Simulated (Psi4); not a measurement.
# CH3P (phosphethene): OMP2/def2-TZVPP (density fitting for correlation), part 2 of 2

Psi4 1.11.

### Step 3. The distorted shape

Input file ch3p.xyz:

```xyz
5
CH3P
C     -0.133695    -0.487727     0.230203
P      0.827035     0.781813     0.710593
H     -0.237655    -1.350387     0.868343
H     -0.760850    -0.526780    -0.836820
H      0.632345     1.603453    -0.415667
```

Input file calc.py:

```python
import psi4

psi4.set_memory(1600000000)
psi4.set_num_threads(1)
psi4.set_output_file('ch3p.out', False)

with open('ch3p.xyz') as f:
    atoms = ''.join(f.readlines()[2:])
m = psi4.geometry('0 1\n' + atoms + 'symmetry c1\nno_reorient\nno_com')

psi4.set_options({
    'puream': True,
    'e_convergence': 1e-09,
    'd_convergence': 1e-08,
    'scf_type': 'pk',
    'num_frozen_docc': 6,
})

E = psi4.energy('omp2/def2-TZVPP')
print('E =', round(E, 9))
```

Started as:

```console
$ python calc.py
```

ch3p.out:

```text
Psi4 1.11 release

   => Loading Basis Set <=

    Name: DEF2-TZVPP
    Role: ORBITAL
    Keyword: BASIS

         ---------------------------------------------------------
                                   SCF
                              RHF Reference
                        1 Threads,   1525 MiB Core
         ---------------------------------------------------------

  ==> Geometry <==

    Molecular point group: c1
    Full point group: C1

    Geometry (in Angstrom), charge = 0, multiplicity = 1:

       Center              X                  Y                   Z               Mass
    ------------   -----------------  -----------------  -----------------  -----------------
         C           -0.133695000000    -0.487727000000     0.230203000000    12.000000000000
         P            0.827035000000     0.781813000000     0.710593000000    30.973761998420
         H           -0.237655000000    -1.350387000000     0.868343000000     1.007825032230
         H           -0.760850000000    -0.526780000000    -0.836820000000     1.007825032230
         H            0.632345000000     1.603453000000    -0.415667000000     1.007825032230

  Running in c1 symmetry.

  Rotational constants: A =      2.34079  B =      0.28260  C =      0.25215 [cm^-1]
  Rotational constants: A =  70175.12041  B =   8472.00657  C =   7559.38733 [MHz]
  Nuclear repulsion =   48.195875026085744

  Charge       = 0
  Multiplicity = 1
  Electrons    = 24
  Nalpha       = 12
  Nbeta        = 12

  ==> Algorithm <==

  SCF Algorithm Type is PK.
  DIIS enabled.
  MOM disabled.
  Fractional occupation disabled.
  Guess Type is SAD.
  Energy threshold   = 1.00e-09
  Density threshold  = 1.00e-08
  Integral threshold = 1.00e-12

  ==> Primary Basis <==

  Basis Set: DEF2-TZVPP
    Blend: DEF2-TZVPP
    Number of shells: 43
    Number of basis functions: 115
    Number of Cartesian functions: 129
    Spherical Harmonics?: true
    Max angular momentum: 3

  ==> Integral Setup <==

  Using in-core PK algorithm.
   Calculation information:
      Number of atoms:                   5
      Number of AO shells:              43
      Number of primitives:             71
      Number of atomic orbitals:       129
      Number of basis functions:       115

      Integral cutoff                 1.00e-12
      Number of threads:                 1

  Performing in-core PK
  Using 44495570 doubles for integral storage.
  We computed 436378 shell quartets total.
  Whereas there are 447931 unique shell quartets.

  ==> DiskJK: Disk-Based J/K Matrices <==

    J tasked:                  Yes
    K tasked:                  Yes
    wK tasked:                  No
    Memory [MiB]:             1144
    Schwarz Cutoff:          1E-12

  Minimum eigenvalue in the overlap matrix is 6.4353478179E-04.
  Reciprocal condition number of the overlap matrix is 1.0455906272E-04.
    Using symmetric orthogonalization.

  ==> Pre-Iterations <==

  SCF Guess: Superposition of Atomic Densities via on-the-fly atomic UHF (no occupation information).

   -------------------------
    Irrep   Nso     Nmo
   -------------------------
     A        115     115
   -------------------------
    Total     115     115
   -------------------------

  ==> Iterations <==

                        Total Energy        Delta E     RMS |[F,P]|

   @RHF iter SAD:  -379.66762921523105   -3.79668e+02   0.00000e+00
   @RHF iter   1:  -380.26093085462378   -5.93302e-01   2.81981e-03 ADIIS/DIIS
   @RHF iter   2:  -380.30381396019430   -4.28831e-02   1.54361e-03 ADIIS/DIIS
   @RHF iter   3:  -380.32006290804065   -1.62489e-02   3.29483e-04 ADIIS/DIIS
   @RHF iter   4:  -380.32146766376661   -1.40476e-03   1.26894e-04 ADIIS/DIIS
   @RHF iter   5:  -380.32169534493909   -2.27681e-04   3.33663e-05 DIIS
   @RHF iter   6:  -380.32172473807077   -2.93931e-05   1.41446e-05 DIIS
   @RHF iter   7:  -380.32173044324031   -5.70517e-06   4.28173e-06 DIIS
   @RHF iter   8:  -380.32173115074829   -7.07508e-07   9.28376e-07 DIIS
   @RHF iter   9:  -380.32173117153877   -2.07905e-08   1.42469e-07 DIIS
   @RHF iter  10:  -380.32173117200938   -4.70607e-10   4.01498e-08 DIIS
   @RHF iter  11:  -380.32173117204854   -3.91651e-11   9.00184e-09 DIIS
  Energy and wave function converged.

  ==> Post-Iterations <==

    Orbital Energies [Eh]
    ---------------------

    Doubly Occupied:

       1A    -79.940223     2A    -11.273687     3A     -7.486084
       4A     -5.379210     5A     -5.378997     6A     -5.378226
       7A     -0.972188     8A     -0.745730     9A     -0.584491
      10A     -0.527703    11A     -0.396165    12A     -0.362587

    Virtual:

      13A      0.062942    14A      0.130351    15A      0.176412
      16A      0.197811    17A      0.218655    18A      0.297286
      19A      0.316154    20A      0.338336    21A      0.346344
      22A      0.368587    23A      0.423826    24A      0.431538
      25A      0.457425    26A      0.483233    27A      0.549174
      28A      0.554510    29A      0.594305    30A      0.659921
      31A      0.724721    32A      0.747552    33A      0.789998
      34A      0.883986    35A      0.974299    36A      0.997267
      37A      1.037427    38A      1.068286    39A      1.121195
      40A      1.168951    41A      1.212590    42A      1.238190
      43A      1.246887    44A      1.327595    45A      1.466764
      46A      1.467899    47A      1.478205    48A      1.520568
      49A      1.563165    50A      1.607004    51A      1.669098
      52A      1.702520    53A      1.719572    54A      1.728068
      55A      1.759112    56A      1.762312    57A      1.790206
      58A      1.802089    59A      1.870995    60A      1.962459
      61A      2.094762    62A      2.115999    63A      2.183943
      64A      2.248645    65A      2.381328    66A      2.523375
      67A      2.811024    68A      2.953342    69A      2.969361
      70A      3.039122    71A      3.041390    72A      3.269515
      73A      3.309281    74A      3.353998    75A      3.358986
      76A      3.396725    77A      3.496417    78A      3.525676
      79A      3.599443    80A      3.599490    81A      3.675514
      82A      3.697789    83A      3.738975    84A      3.856440
      85A      3.891998    86A      3.978750    87A      4.014164
      88A      4.041078    89A      4.110104    90A      4.178581
      91A      4.234846    92A      4.235018    93A      4.252068
      94A      4.257405    95A      4.346109    96A      4.375768
      97A      4.731518    98A      4.835066    99A      4.888496
     100A      4.954683   101A      5.121056   102A      5.278070
     103A      5.414146   104A      5.643033   105A      5.699075
     106A      6.243441   107A      6.293375   108A      6.296203
     109A      6.564107   110A      7.085245   111A      7.887744
     112A      8.270640   113A      8.489711   114A     16.546351
     115A     23.583379

    Final Occupation by Irrep:
              A
    DOCC [    12 ]
    NA   [    12 ]
    NB   [    12 ]

  @RHF Final Energy:  -380.32173117204854

   => Energetics <=

    Nuclear Repulsion Energy =             48.1958750260857443
    One-Electron Energy =                -620.1846278750924739
    Two-Electron Energy =                 191.6670216769581145
    Total Energy =                       -380.3217311720485441

Computation Completed

Properties will be evaluated at   0.000000,   0.000000,   0.000000 [a0]

Properties computed using the SCF density matrix

 Multipole Moments:

 ------------------------------------------------------------------------------------
     Multipole            Electronic (a.u.)      Nuclear  (a.u.)        Total (a.u.)
 ------------------------------------------------------------------------------------

 L = 1.  Multiply by 2.5417464519 to convert [e a0] to [Debye]
 Dipole X            :        -21.4611680           21.2352210           -0.2259470
 Dipole Y            :        -16.2503796           16.1139195           -0.1364600
 Dipole Z            :        -22.2947086           22.0265891           -0.2681194
 Magnitude           :                                                    0.3762465

 ------------------------------------------------------------------------------------

	total time  =          4 seconds =       0.07 minutes
  Constructing Basis Sets for DFOCC...

   => Loading Basis Set <=

    Name: (DEF2-TZVPP AUX)
    Role: JKFIT
    Keyword: DF_BASIS_SCF

   => Loading Basis Set <=

    Name: (DEF2-TZVPP AUX)
    Role: RIFIT
    Keyword: DF_BASIS_CC

  Module DFOCC Options:
  ----------------------------------------------------------------------------
  ACTIVE                        => (empty)
  BASIS_RELATIVISTIC            => (empty)
  BENCH                         => (empty)
  CC_DIIS_MAX_VECS              => (empty)
  CC_DIIS_MIN_VECS              => (empty)
  CC_LAMBDA                     => (empty)
  CC_MAXITER                    => (empty)
  CC_TYPE                       => (empty)
  CHOLESKY                      => FALSE           !
  CHOLESKY_TOLERANCE            => (empty)
  CI_TYPE                       => (empty)
  COMPUT_S2                     => (empty)
  CUBEPROP_BASIS_FUNCTIONS      => (empty)
  CUBEPROP_FILEPATH             => (empty)
  CUBEPROP_ISOCONTOUR_THRESHOLD => (empty)
  CUBEPROP_ORBITALS             => (empty)
  CUBEPROP_TASKS                => (empty)
  CUBIC_BASIS_TOLERANCE         => (empty)
  CUBIC_BLOCK_MAX_POINTS        => (empty)
  CUBIC_GRID_OVERAGE            => (empty)
  CUBIC_GRID_SPACING            => (empty)
  CUTOFF                        => (empty)
  DDX                           => (empty)
  DEBUG                         => (empty)
  DERTYPE                       => (empty)
  DF_BASIS_CC                   => (empty)
  DIE_IF_NOT_CONVERGED          => (empty)
  DKH_ORDER                     => (empty)
  DOCC                          => (empty)
  DO_DIIS                       => (empty)
  DO_LEVEL_SHIFT                => (empty)
  DO_SCS                        => FALSE           !
  DO_SOS                        => FALSE           !
  E3_SCALE                      => (empty)
  EKT_IP                        => (empty)
  EXTERNAL_POTENTIAL_SYMMETRY   => (empty)
  E_CONVERGENCE                 => 1e-09           !
  FREEZE_CORE                   => (empty)
  FREEZE_CORE_POLICY            => (empty)
  FROZEN_DOCC                   => (empty)
  FROZEN_UOCC                   => (empty)
  HESS_TYPE                     => (empty)
  INTEGRAL_CUTOFF               => (empty)
  INTEGRAL_PACKAGE              => (empty)
  LEVEL_SHIFT                   => (empty)
  LINEQ_SOLVER                  => (empty)
  LITERAL_CFOUR                 => (empty)
  LS_THC_BASIS_TOLERANCE        => (empty)
  LS_THC_DF                     => (empty)
  LS_THC_PRUNING_SCHEME         => (empty)
  LS_THC_RADIAL_POINTS          => (empty)
  LS_THC_SPHERICAL_POINTS       => (empty)
  LS_THC_S_EPSILON              => (empty)
  LS_THC_WEIGHTS_TOLERANCE      => (empty)
  MAT_NUM_COLUMN_PRINT          => (empty)
  MAX_MOGRAD_CONVERGENCE        => (empty)
  MAX_RADIAL_MOMENT             => (empty)
  MBIS_D_CONVERGENCE            => (empty)
  MBIS_MAXITER                  => (empty)
  MBIS_PRUNING_SCHEME           => (empty)
  MBIS_RADIAL_POINTS            => (empty)
  MBIS_SPHERICAL_POINTS         => (empty)
  MOLDEN_WITH_VIRTUAL           => (empty)
  MOLDEN_WRITE                  => (empty)
  MO_DIIS_NUM_VECS              => (empty)
  MO_MAXITER                    => (empty)
  MO_STEP_MAX                   => (empty)
  MP2_AMP_TYPE                  => (empty)
  MP2_OS_SCALE                  => (empty)
  MP2_SOS_SCALE                 => (empty)
  MP2_SOS_SCALE2                => (empty)
  MP2_SS_SCALE                  => (empty)
  MP2_TYPE                      => (empty)
  MP_TYPE                       => (empty)
  NAT_ORBS                      => FALSE           !
  NUM_FROZEN_DOCC               => 6               !
  NUM_FROZEN_UOCC               => (empty)
  NUM_GPUS                      => (empty)
  OCC_ORBS_PRINT                => (empty)
  OEPROP                        => (empty)
  OO_SCALE                      => (empty)
  OPT_METHOD                    => (empty)
  ORBITAL_OPTIMIZER_PACKAGE     => (empty)
  ORB_OPT                       => TRUE            !
  ORB_RESP_SOLVER               => (empty)
  ORTH_TYPE                     => (empty)
  PARENT_SYMMETRY               => (empty)
  PCG_BETA_TYPE                 => (empty)
  PCG_CONVERGENCE               => (empty)
  PCG_MAXITER                   => (empty)
  PCM                           => (empty)
  PE                            => (empty)
  PPL_TYPE                      => (empty)
  PRINT                         => (empty)
  PRINT_NOONS                   => (empty)
  PROPERTIES                    => (empty)
  PROPERTIES_ORIGIN             => (empty)
  PUREAM                        => TRUE            !
  QCHF                          => (empty)
  QC_MODULE                     => (empty)
  RAS1                          => (empty)
  RAS2                          => (empty)
  RAS3                          => (empty)
  RAS4                          => (empty)
  READ_SCF_3INDEX               => (empty)
  REGULARIZATION                => (empty)
  REG_PARAM                     => (empty)
  RELATIVISTIC                  => (empty)
  REMP_A                        => (empty)
  RESTRICTED_DOCC               => (empty)
  RESTRICTED_UOCC               => (empty)
  RMS_MOGRAD_CONVERGENCE        => (empty)
  R_CONVERGENCE                 => (empty)
  SCF_TYPE                      => PK              !
  SCREENING                     => (empty)
  SCS_TYPE                      => (empty)
  SOCC                          => (empty)
  SOS_TYPE                      => (empty)
  TRIPLES_IABC_TYPE             => (empty)
  WFN                           => (empty)
  WFN_TYPE                      => DF-OMP2         !
  WRITER_FILE_LABEL             => (empty)
  ZORA_BASIS_TOLERANCE          => (empty)
  ZORA_NR_DEBUG                 => (empty)
  ZORA_PRUNING_SCHEME           => (empty)
  ZORA_RADIAL_POINTS            => (empty)
  ZORA_SPHERICAL_POINTS         => (empty)

	Warning: cc_lambda option is changed to TRUE
	For this residual convergence, default PCG convergence is:     1.00e-07
	For this energy convergence, default RMS orbital gradient is:     3.16e-07
	For this energy convergence, default MAX orbital gradient is:     2.00e-06

 ==============================================================================
 ==============================================================================
 ==============================================================================

                      DF-OMP2 (DF-OO-MP2)

 ==============================================================================
 ==============================================================================
 ==============================================================================

	MO Hessian type is changed to 'HF'
	MO spaces...

	 FC   OCC   VIR   FV
	----------------------
	  6    6   103    0
	Number of basis functions in the DF-HF basis: 257
	Number of basis functions in the DF-CC basis: 289

	Minimum required memory for amplitudes:      8.74 MB

	Computing DF-MP2 energy using SCF MOs (Canonical DF-MP2)...
	=======================================================================
	Nuclear Repulsion Energy (a.u.)    :    48.19587502608574
	DF-HF Energy (a.u.)                :  -380.32173117204854
	REF Energy (a.u.)                  :  -380.32173117204854
	DF-MP2 Correlation Energy (a.u.)   :    -0.31913852192958
	DF-MP2 Total Energy (a.u.)         :  -380.64086969397812
	=======================================================================

	Number of independent-pairs: 1272

 ==============================================================================
 ================ Performing DF-OMP2 iterations... ============================
 ==============================================================================
	            Minimizing DF-MP2-L Functional
	            ------------------------------
 Iter       E_total           DE           RMS MO Grad      MAX MO Grad      RMS T2
 ----    ---------------    ----------     -----------      -----------     ----------
	successfully fired up coupled DIIS...
   1     -380.6455963502     -4.68e-03       3.02e-04         3.10e-03        2.37e-05
   2     -380.6456947704     -9.84e-05       1.21e-04         2.04e-03        3.29e-06
   3     -380.6457196633     -2.49e-05       8.58e-05         1.54e-03        7.12e-07
   4     -380.6457336372     -1.40e-05       6.42e-05         1.10e-03        3.79e-07
   5     -380.6457486430     -1.50e-05       3.15e-05         7.59e-04        1.52e-07
   6     -380.6457521241     -3.48e-06       1.80e-05         5.19e-04        9.24e-08
   7     -380.6457532217     -1.10e-06       1.18e-05         3.45e-04        2.68e-08
   8     -380.6457538136     -5.92e-07       6.16e-06         1.86e-04        3.09e-08
   9     -380.6457539848     -1.71e-07       3.03e-06         7.10e-05        8.62e-09
  10     -380.6457540131     -2.84e-08       1.86e-06         3.36e-05        7.27e-09
  11     -380.6457540257     -1.25e-08       1.00e-06         1.48e-05        5.11e-09
  12     -380.6457540296     -3.89e-09       5.20e-07         9.77e-06        3.44e-09
  13     -380.6457540303     -6.85e-10       3.91e-07         7.82e-06        1.37e-09
  14     -380.6457540308     -5.43e-10       2.56e-07         5.64e-06        1.16e-09
  15     -380.6457540311     -2.98e-10       1.55e-07         3.43e-06        3.90e-10
  16     -380.6457540312     -1.04e-10       9.69e-08         2.09e-06        3.36e-10
  17     -380.6457540312     -4.60e-11       5.79e-08         1.05e-06        2.96e-10
  18     -380.6457540313     -1.61e-11       3.15e-08         5.28e-07        3.22e-10
  19     -380.6457540313     -4.26e-12       1.77e-08         3.98e-07        5.61e-11
  20     -380.6457540313     -1.02e-12       1.21e-08         2.65e-07        3.40e-11

 ==============================================================================
 ======================== DF-OMP2 ITERATIONS ARE CONVERGED ====================
 ==============================================================================

	Computing MP2 energy using optimized MOs...
	=======================================================================
	Nuclear Repulsion Energy (a.u.)    :    48.19587502608574
	DF-HF Energy (a.u.)                :  -380.32173117204854
	REF Energy (a.u.)                  :  -380.31669783202568
	DF-MP2 Correlation Energy (a.u.)   :    -0.32402285921779
	DF-MP2 Total Energy (a.u.)         :  -380.64575403126634
	=======================================================================

	=======================================================================
	================ DF-OMP2 FINAL RESULTS ================================
	=======================================================================
	Nuclear Repulsion Energy (a.u.)    :    48.19587502608574
	DF-HF Energy (a.u.)                :  -380.32173117204854
	REF Energy (a.u.)                  :  -380.31669783202568
	DF-OMP2 Correlation Energy (a.u.)  :    -0.32402285921660
	Edfomp2 - Eref (a.u.)              :    -0.32905619923946
	DF-OMP2 Total Energy (a.u.)        :  -380.64575403126514
	=======================================================================

	total time  =         17 seconds =       0.28 minutes
```

On the terminal:

```text
E = -380.645754031
```

Run time: 23 s. Hardware: 1 thread of Intel Xeon Platinum 8375C at 2.90GHz (Ice Lake), shared host; peak memory 0.53 GiB.

### Step 4. Results

This closing draws on all 2 parts.

Level: OMP2/def2-TZVPP (density fitting for correlation), 6 core orbitals frozen.

```
                                                         quantity          value
                                        first shape: total energy  -380.65772 Eh
                 first shape: HOMO energy (Hartree–Fock orbitals)       -9.85 eV
                 first shape: LUMO energy (Hartree–Fock orbitals)        1.72 eV
               first shape: HOMO–LUMO gap (Hartree–Fock orbitals)       11.56 eV
         first shape: correlation energy (6 core orbitals frozen)     -321.7 mEh
                                    distorted shape: total energy  -380.64575 Eh
             distorted shape: HOMO energy (Hartree–Fock orbitals)       -9.87 eV
             distorted shape: LUMO energy (Hartree–Fock orbitals)        1.71 eV
           distorted shape: HOMO–LUMO gap (Hartree–Fock orbitals)       11.58 eV
     distorted shape: correlation energy (6 core orbitals frozen)     -324.0 mEh
energy change with the C1–H4 bond stretched from 1.077 to 1.238 Å       0.326 eV
```

With the C1–H4 bond stretched from 1.077 to 1.238 Å the energy rises by 0.33 eV (7.5 kcal/mol). The first shape isn't relaxed at this level, so the change isn't measured from a minimum.
